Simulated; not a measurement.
`F[C@H]1O[C@@H]1Cl` + H₂ → `ClC1CO1` + H–F  (hydrogenolysis of a C–F bond)

Program: an electronic-structure code. Geometries: PBE0-D4/def2-TZVP. ΔE: electronic, gas phase. CCSD(T)/CBS adds triple-zeta CCSD(T) − MP2 to the extrapolated MP2 energy (def2 sets, frozen cores). This one scheme is used for every species.

```tsv
species	CCSD(T)/CBS(def2) energy (Eh)
`F[C@H]1O[C@@H]1Cl`	-711.99375
H₂	-1.17544
`ClC1CO1`	-612.80515
H–F	-100.39570
```

Q: Work out ΔE.

A: ΔE = (-612.80515) + (-100.39570) − (-711.99375) − (-1.17544) = -0.03166 Eh = -19.9 kcal/mol.

Q: What do rigid-rotor, harmonic-oscillator terms from PBE0-D4/def2-TZVP frequencies (298.15 K, 1 bar) make of the CCSD(T)/CBS value? (Best estimate.)

A: Computed: ΔZPE = +4.4 kcal/mol, ΔH = -15.9 kcal/mol, ΔS = 24 J/(mol·K), ΔG = -17.6 kcal/mol.

Largest T1 diagnostic among the species: 0.012.

Leaving LDA and LC-ωPBE aside and taking each functional with its dispersion term where it has one, the values, not all of them listed here, spread over 3.9 kcal/mol, from PBE-QIDH to BLYP-D4. LDA lies +1.4 kcal/mol from PBE without D4. At CCSD(T), def2-SVP lies +5.4 kcal/mol from the extrapolated value and def2-TZVPP +1.2 kcal/mol. From BLYP to BHLYP (50 % exact exchange), in def2-TZVPP and without D4, ΔE moves by −2.7 kcal/mol.

Wall-clock times of runs on species here (2 to 7 atoms): BLYP-D4/def2-TZVPP single point (4 runs), 0.1 to 1.6 s each; PBE0-D4/def2-TZVP vibrational analysis (4 runs), 0.15 to 95 s each. They ran on 2 to 4 threads of Intel Xeon Platinum 8375C (where recorded). Some hosts were shared with other jobs. The program was a development build.
